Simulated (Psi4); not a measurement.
# SiH2O (oxosilane) at MP2/def2-TZVPD (density fitting for correlation, ints tolerance 1e-12, sweep point 6)

Aim: the vertical ionisation energy of SiH2O (oxosilane) at MP2/def2-TZVPD (density fitting for correlation, ints tolerance 1e-12, sweep point 6), from 2 runs. 

The results are computed with Psi4 1.11.

4 further runs of the same task are left out: 4 set aside as unsound or not needed.

### 1 Starting point

The species is SiH2O (4 atoms), meant as a singlet with charge 0. As SMILES, `O=[SiH2]`. The coordinates come from a PBE0-D4/def2-TZVP relaxation.

Bond lengths: O1–Si2 1.516 Å, Si2–H3 1.485 Å, Si2–H4 1.486 Å. Angles: O1–Si2–H3 124.0°, O1–Si2–H4 124.0°, H3–Si2–H4 111.9°.

### 2 A single-point energy at MP2/def2-TZVPD (density fitting for correlation, ints tolerance 1e-12, sweep point 6)

The input, job.inp:

```
memory 1600 mb

molecule molecule1 {
  0 1
  O     -0.53517044     0.78140175     2.77695254
  Si    -0.01266117     0.01851932     0.06595144
  H      0.83129052    -2.54357136    -0.71091497
  H     -0.28345892     1.74365030    -2.13217799
  units bohr
  symmetry c1
}

set basis def2-TZVPD
set reference rhf
set puream true
set scf_type direct
set num_frozen_docc 6
set ints_tolerance 1e-12
set maxiter 60

e_tot, wfn = energy('mp2', return_wfn=True)
```

The run is started by

```bash
$ psi4 job.inp job.out -n 1
```

job.out:

```text
[...]
  Running in c1 symmetry.
[...]
  Nuclear repulsion =   52.484790023665980
[...]
  Multiplicity = 1
[...]
  Nalpha       = 12
  Nbeta        = 12
[...]
    Number of basis functions: 101
[...]
   @DF-RHF iter   1:  -364.82614556725872   -7.05384e-01   6.10447e-03 ADIIS/DIIS
[...]
   @RHF iter  17:  -364.98618654089518   -1.01181e-11   8.19449e-09 DIIS
[...]
    Orbital Energies [Eh]
    ---------------------
    Doubly Occupied:
       1A    -68.824299     2A    -20.511432     3A     -6.172947
       4A     -4.281090     5A     -4.277541     6A     -4.277468
       7A     -1.246290     8A     -0.701867     9A     -0.551832
      10A     -0.524325    11A     -0.455376    12A     -0.444139
[...]
  @RHF Final Energy:  -364.98618654089518
   => Energetics <=
    Nuclear Repulsion Energy =             52.4847900236659797
    One-Electron Energy =                -610.4047395865284216
    Two-Electron Energy =                 192.9337630219673088
    Total Energy =                       -364.9861865408951758
[...]
 Multipole Moments:
 ------------------------------------------------------------------------------------
     Multipole            Electronic (a.u.)      Nuclear  (a.u.)        Total (a.u.)
 ------------------------------------------------------------------------------------
 L = 1.  Multiply by 2.5417464519 to convert [e a0] to [Debye]
 Dipole X            :         -0.1338954            0.4532372            0.3193419
 Dipole Y            :          0.1955604           -0.6618064           -0.4662459
 Dipole Z            :          0.6955269           -2.3521705           -1.6566436
 Magnitude           :                                                    1.7503807
[...]
```

Run time: 14 s. Hardware: 1 thread of Intel Xeon at 2.50GHz (Skylake/Cascade Lake), shared host; peak memory 0.22 GiB.

### 3 The doublet cation at the same level

The input, job.inp:

```
memory 1600 MB

molecule mol {
  1 2
  O     -0.53517044     0.78140175     2.77695254
  Si    -0.01266117     0.01851932     0.06595144
  H      0.83129052    -2.54357136    -0.71091497
  H     -0.28345892     1.74365030    -2.13217799
  units bohr
  symmetry c1
}

set globals {
  basis def2-TZVPD
  reference uhf
  puream true
  scf_type direct
  num_frozen_docc 6
  ints_tolerance 1e-12
  maxiter 100
}

e, wfn = energy('mp2', return_wfn=True)
```

The run is started by

```bash
$ psi4 -i job.inp -o job.out -n 1
```

job.out:

```text
[...]
  Running in c1 symmetry.
[...]
  Nuclear repulsion =   52.484790023665980
[...]
  Multiplicity = 2
[...]
  Nalpha       = 12
  Nbeta        = 11
[...]
    Number of basis functions: 101
[...]
   @DF-UHF iter   1:  -364.36273386446226   -2.41972e-01   5.83323e-03 ADIIS/DIIS
[...]
   @UHF iter  22:  -364.65668492227724   -2.38742e-12   6.63707e-09 DIIS
[...]
   @S^2 Observed:                7.604467928E-01
[...]
    Orbital Energies [Eh]
    ---------------------
    Alpha Occupied:
       1A    -69.126317     2A    -20.934830     3A     -6.475914
       4A     -4.582108     5A     -4.581743     6A     -4.579178
       7A     -1.706807     8A     -1.004887     9A     -0.982695
      10A     -0.885183    11A     -0.882539    12A     -0.771045
    Alpha Virtual:
      13A     -0.212316    14A     -0.137494    15A     -0.095528
      16A     -0.081458    17A     -0.044320    18A     -0.039838
      19A     -0.023700    20A     -0.020827    21A     -0.018759
      22A      0.006648    23A      0.032112    24A      0.045547
      25A      0.060738    26A      0.085929    27A      0.120506
[...]
  @UHF Final Energy:  -364.65668492227724
   => Energetics <=
    Nuclear Repulsion Energy =             52.4847900236659797
    One-Electron Energy =                -602.5297370912727501
    Two-Electron Energy =                 185.3882621453295485
    Total Energy =                       -364.6566849222772362
  UHF NO Occupations:
  HONO-2 :   10  A 1.9982440
  HONO-1 :   11  A 1.9981555
[...]
 Multipole Moments:
 ------------------------------------------------------------------------------------
     Multipole            Electronic (a.u.)      Nuclear  (a.u.)        Total (a.u.)
 ------------------------------------------------------------------------------------
 L = 1.  Multiply by 2.5417464519 to convert [e a0] to [Debye]
 Dipole X            :         -0.2183710            0.4532372            0.2348662
 Dipole Y            :          0.3189227           -0.6618064           -0.3428837
 Dipole Z            :          1.1337488           -2.3521705           -1.2184217
 Magnitude           :                                                    1.2873549
[...]
```

Run time: 17 s. Hardware: 1 thread of Intel Xeon at 2.50GHz (Skylake/Cascade Lake), shared host; peak memory 0.22 GiB.

### 4 Summary of results

Level: MP2/def2-TZVPD (density fitting for correlation, ints tolerance 1e-12, sweep point 6), 6 core orbitals frozen.

| quantity | value |
| --- | --- |
| singlet SiH2O: total energy | -365.34287 Eh |
| singlet SiH2O: HOMO energy (Hartree–Fock orbitals) | -12.09 eV |
| singlet SiH2O: LUMO energy (Hartree–Fock orbitals) | 0.72 eV |
| singlet SiH2O: HOMO–LUMO gap (Hartree–Fock orbitals) | 12.81 eV |
| singlet SiH2O: correlation energy (6 core orbitals frozen) | -356.7 mEh |
| doublet cation: total energy | -364.92931 Eh |
| doublet cation: HOMO energy (Hartree–Fock orbitals) (highest over α and β) | -20.98 eV |
| doublet cation: LUMO energy (Hartree–Fock orbitals) (lowest over α and β) | -6.72 eV |
| doublet cation: correlation energy (6 core orbitals frozen) | -272.6 mEh |
| doublet cation: ⟨S²⟩ of the reference determinant | 0.760 |
| vertical ionisation energy (to the doublet cation) | 11.253 eV |

Removing an electron at fixed nuclei costs 11.25 eV (1086 kJ/mol).
